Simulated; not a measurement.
Relaxation of acetylene in a triplet state, not its singlet ground state (intended: bonds C1–C2, C1–H3, C2–H4; every atom displaced at random, sigma 0.10 A). Method: frozen-core CCSD(T)/def2-TZVP, unrestricted.

Input:
```yaml
crystal:
  periodic: [false, false, false]
  atoms:
    - { symbol: C, position_ang: [-0.4472, 0.077, -0.2191] }
    - { symbol: C, position_ang: [0.4141, -0.1919, 0.281] }
    - { symbol: H, position_ang: [-1.4314, 0.3649, -0.5472] }
    - { symbol: H, position_ang: [1.4645, -0.25, 0.4854] }
basis:
  gaussian: { orbitals: def2-TZVP }
correlation:
  method: ccsd_t
scf:
  omitted_lower_state_checks: [cluster_reference, increment]
magnetization:
  spin_polarized: true
  initial_magnetization: 2
relax:
  f_tol: 0.004
  max_steps: 150
  escape_saddle: false
```

Output:

```
[...]
second order -6.78004012 eV of doubles, -0.00000000 eV of singles
coupled cluster: 0.30 GiB planned
cycle   1  -7.24335555 eV  change   -4.6e-1 eV  update   6.4e-2  0.21 s
cycle   2  -7.49772978 eV  change   -2.5e-1 eV  update   2.8e-2  0.19 s
cycle   3  -7.55299643 eV  change   -5.5e-2 eV  update   1.6e-2  0.19 s
cycle   4  -7.56483663 eV  change   -1.2e-2 eV  update   1.0e-2  0.19 s
cycle   5  -7.57765563 eV  change   -1.3e-2 eV  update   6.1e-3  0.19 s
cycle   6  -7.58237826 eV  change   -4.7e-3 eV  update   2.4e-3  0.19 s
cycle   7  -7.58323817 eV  change   -8.6e-4 eV  update   6.8e-4  0.19 s
cycle   8  -7.58322244 eV  change    1.6e-5 eV  update   2.1e-4  0.18 s
cycle   9  -7.58315430 eV  change    6.8e-5 eV  update   9.9e-5  0.19 s
cycle  10  -7.58317881 eV  change   -2.5e-5 eV  update   4.0e-5  0.18 s
cycle  11  -7.58317935 eV  change   -5.4e-7 eV  update   1.6e-5  0.19 s
cycle  12  -7.58317882 eV  change    5.3e-7 eV  update   7.3e-6  0.18 s
cycle  13  -7.58317592 eV  change    2.9e-6 eV  update   3.8e-6  0.18 s
cycle  14  -7.58317641 eV  change   -4.9e-7 eV  update   1.8e-6  0.18 s
cycle  15  -7.58317634 eV  change    6.6e-8 eV  update   8.7e-7  0.22 s
cycle  16  -7.58317630 eV  change    4.9e-8 eV  update   5.2e-7  0.21 s
cycle  17  -7.58317600 eV  change    3.0e-7 eV  update   3.4e-7  0.19 s
cycle  18  -7.58317581 eV  change    1.9e-7 eV  update   1.7e-7  0.20 s
cycle  19  -7.58317564 eV  change    1.7e-7 eV  update   8.6e-8  0.20 s
cycle  20  -7.58317556 eV  change    8.4e-8 eV  update   5.0e-8  0.19 s
cycle  21  -7.58317553 eV  change    2.6e-8 eV  update   3.7e-8  0.22 s
cycle  22  -7.58317551 eV  change    1.5e-8 eV  update   3.3e-8  0.25 s
cycle  23  -7.58317554 eV  change   -2.5e-8 eV  update   1.9e-8  0.21 s
cycle  24  -7.58317552 eV  change    1.9e-8 eV  update   2.8e-8  0.19 s
cycle  25  -7.58317553 eV  change   -5.2e-9 eV  update   1.3e-8  0.19 s
cycle  26  -7.58317552 eV  change    6.1e-9 eV  update   1.9e-8  0.18 s
cycle  27  -7.58317552 eV  change    2.7e-9 eV  update   1.2e-8  0.19 s
cycle  28  -7.58317551 eV  change    3.6e-9 eV  update   1.6e-8  0.21 s
cycle  29  -7.58317551 eV  change   -1.2e-9 eV  update   1.3e-8  0.21 s
cycle  30  -7.58317551 eV  change    1.2e-9 eV  update   1.2e-8  0.20 s
cycle  31  -7.58317552 eV  change   -3.3e-9 eV  update   1.2e-8  0.19 s
coupled cluster: 0.37 GiB planned
cycle   1  -7.58317522 eV  update   1.9e-7  0.21 s
cycle   2  -7.58317509 eV  change    1.3e-7 eV  update   1.2e-7  0.21 s
cycle   3  -7.58317489 eV  change    2.0e-7 eV  update   7.7e-8  0.20 s
cycle   4  -7.58317481 eV  change    7.7e-8 eV  update   4.0e-8  0.20 s
cycle   5  -7.58317477 eV  change    3.5e-8 eV  update   1.4e-8  0.22 s
cycle   6  -7.58317477 eV  change    1.1e-9 eV  update   3.8e-9  0.20 s
cycle   7  -7.58317477 eV  change  -8.5e-10 eV  update   1.7e-9  0.20 s
cycle   8  -7.58317477 eV  change   4.9e-10 eV  update   1.4e-9  0.20 s
cycle   9  -7.58317477 eV  change   5.8e-11 eV  update   1.3e-9  0.21 s
cycle  10  -7.58317477 eV  change   1.9e-10 eV  update   1.1e-9  0.20 s
perturbative tasks: 0 of 11400
perturbative tasks: 570 of 11400
perturbative tasks: 1140 of 11400
perturbative tasks: 1710 of 11400
perturbative tasks: 2280 of 11400
perturbative tasks: 2850 of 11400
perturbative tasks: 3420 of 11400
perturbative tasks: 3990 of 11400
perturbative tasks: 4560 of 11400
perturbative tasks: 5130 of 11400
perturbative tasks: 5700 of 11400
perturbative tasks: 6270 of 11400
perturbative tasks: 6840 of 11400
perturbative tasks: 7410 of 11400
perturbative tasks: 7980 of 11400
perturbative tasks: 8550 of 11400
perturbative tasks: 9120 of 11400
perturbative tasks: 9690 of 11400
perturbative tasks: 10260 of 11400
perturbative tasks: 10830 of 11400
perturbative correction -0.35487286 eV, -0.0130413369 hartree
the calculation of the forces begins
densities: 0.57 GiB planned
WARN: the results are in doubt because the forces depend on a large response of the orbitals (multiplier 0.408) and may be wrong
relax step  57: F+E_penalty+E_count = -2096.10837159 eV  Δ(F+E_penalty+E_count) = +9.366e-6 eV  max|allowed force component| = 1.017e-1 eV/Å  Δτ_max = 0.0000 Å  (130 SCF iters, rejected (line search))
Unfinished report: …
this run last wrote the structure of step 35 to last_step.txt
Error: geometry relaxation stalled after 57 steps at max|allowed force component| = 8.11e0 eV/Å: a line search along the steepest descent rejected every trial down to a displacement of 1.8e-5 Å, where the energy changed by +9.37e-6 eV against the -7.08e-4 eV the forces predict — the energy disagrees with the forces at that scale, which further steps cannot mend; in a Gaussian basis set `accuracy: high`, else tighten `scf.convergence` (under a hybrid functional on plane waves `scf.exx.energy_threshold` too), narrow the smearing (`scf.occupations.width`), refine the k-mesh (`kpoints`) and, where the input allows it, the basis (`basis.ecutwfc`)
```

The run did not converge; its last values are not results. Cause: geometry relaxation stalled after 57 steps at max|allowed force component| = 8.11e0 eV/Å: a line search along the steepest descent rejected every trial down to a displacement of 1.8e-5 Å, where the energy changed by +9.37e-6 eV against the -7.08e-4 eV the forces predict. The forces depend on a large response of the orbitals, as the warning says, and cannot be trusted.
